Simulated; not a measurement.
Consider the substitution at a C–O bond: `OC#CO` + dimethylamine → `CN(C)C#CO` + H₂O.

Calculated with an electronic-structure code (gas phase, PBE0-D4/def2-TZVP geometries, no zero-point term in ΔE). CBS: MP2 limit from def2 TZ/QZ plus the TZ coupled-cluster correction, frozen cores. This one scheme is used for every species. Functionals use def2-TZVPP. Each species was taken in one conformer, which may not be the lowest.

```csv
level,ΔE (eV)
PBE0,-0.60
SCS-MP2/def2-QZVPP,-0.72
```

(1) What does CCSD(T)/CBS give? (Best estimate.)

Largest T1 diagnostic among the species: 0.013.

Answers

(1) Computed: -0.71 eV. The listed levels differ from it by 0.11, -0.01 eV.

In def2-TZVPP, CCSD(T) changes the Hartree–Fock value by −0.13 eV (the triples alone add −0.02 eV) and MP2 changes it by −0.22 eV. The D4 term adds −0.07 eV with B3LYP and −0.04 eV with PBE0; it sums over pairs of atoms, weighted by their polarisabilities, and B3LYP, whose exchange is more repulsive, gets the larger term.

B3LYP here is the variant with VWN-RPA as its local correlation; programs differ in this.

CCSD(T)/CBS has its own doubt, a few kJ/mol and more with outer-core shells, so smaller differences from it don't rank the levels.

Wall-clock times of runs on species here (3 to 10 atoms): CCSD(T)/def2-QZVPP single point, 1.4 s; PBE0-D4/def2-TZVP vibrational analysis (3 runs), 0.8 to 67 s each. They ran on 2 threads of Arm Neoverse V1 (where recorded). Some hosts were shared with other jobs. The program was a development build.
